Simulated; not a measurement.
A nudged elastic band was laid between two geometries of BClH2 + H (5 atoms, charge 0, multiplicity 2).

Theory: UKS B3LYP-D4/def2-SVP.

- movable images: 5
- climbing image: yes
- spring: 5.0 eV/Å²
- optimiser: quadratic models (default)
- start path: through a guess of the saddle point
- force threshold: 0.05 eV/Å
- iteration limit: 60
- end points: relaxed

First end point:

```xyz
5
Properties=species:S:1:pos:R:3
B 0.000 0.000 -0.162
Cl 0.000 0.000 1.584
H 1.058 0.000 -0.730
H -1.058 0.000 -0.730
H 0.000 0.000 4.737
```

Last end point:

```xyz
5
Properties=species:S:1:pos:R:3
B 0.000 0.000 -0.505
Cl 0.000 0.000 2.974
H 1.087 0.000 -1.018
H -1.087 0.000 -1.018
H 0.000 0.000 4.267
```

Which bonds break or form, and what moves?

Bonds broken: B1–Cl2. Bonds formed: Cl2–H5. BClH2 + H becomes BH2 + ClH.

What energy profile does the band end with?

It converged. The highest image is number 3 of 0 to 6, 1.36 eV above the first end and 0.33 eV above the last; the last end lies 1.03 eV above the first. A vibrational analysis at the climbing image gives 2 clearly imaginary modes (696i, 490i cm⁻¹): a point of higher order, so a lower path passes nearby.

```json
{"image": "0", "path coordinate (Å)": "0.00", "energy (eV)": "0.00", "B1–Cl2 (Å)": "1.75", "Cl2–H5 (Å)": "3.15"}
{"image": "1", "path coordinate (Å)": "0.47", "energy (eV)": "0.03", "B1–Cl2 (Å)": "1.75", "Cl2–H5 (Å)": "2.63"}
{"image": "2", "path coordinate (Å)": "0.94", "energy (eV)": "0.24", "B1–Cl2 (Å)": "1.78", "Cl2–H5 (Å)": "2.08"}
{"image": "3", "path coordinate (Å)": "1.41", "energy (eV)": "1.36", "B1–Cl2 (Å)": "2.25", "Cl2–H5 (Å)": "1.44"}
{"image": "4", "path coordinate (Å)": "1.84", "energy (eV)": "1.15", "B1–Cl2 (Å)": "2.71", "Cl2–H5 (Å)": "1.31"}
{"image": "5", "path coordinate (Å)": "2.26", "energy (eV)": "1.05", "B1–Cl2 (Å)": "3.10", "Cl2–H5 (Å)": "1.30"}
{"image": "6", "path coordinate (Å)": "2.69", "energy (eV)": "1.03", "B1–Cl2 (Å)": "3.48", "Cl2–H5 (Å)": "1.29"}
```

What is the geometry of the highest image?


```xyz
5
Properties=species:S:1:pos:R:3:forces:R:3
B 0.000 0.000 -0.042 0.00 0.00 -0.04
Cl 0.000 0.000 2.207 0.00 0.00 0.01
H 1.085 0.000 -0.556 -0.02 0.00 0.02
H -1.085 0.000 -0.556 0.02 0.00 0.02
H 0.000 0.000 3.648 0.00 0.00 -0.01
```

Run time: 52 s on 1 thread of Arm Neoverse V2, on a shared host, peak memory 0.1 GiB.
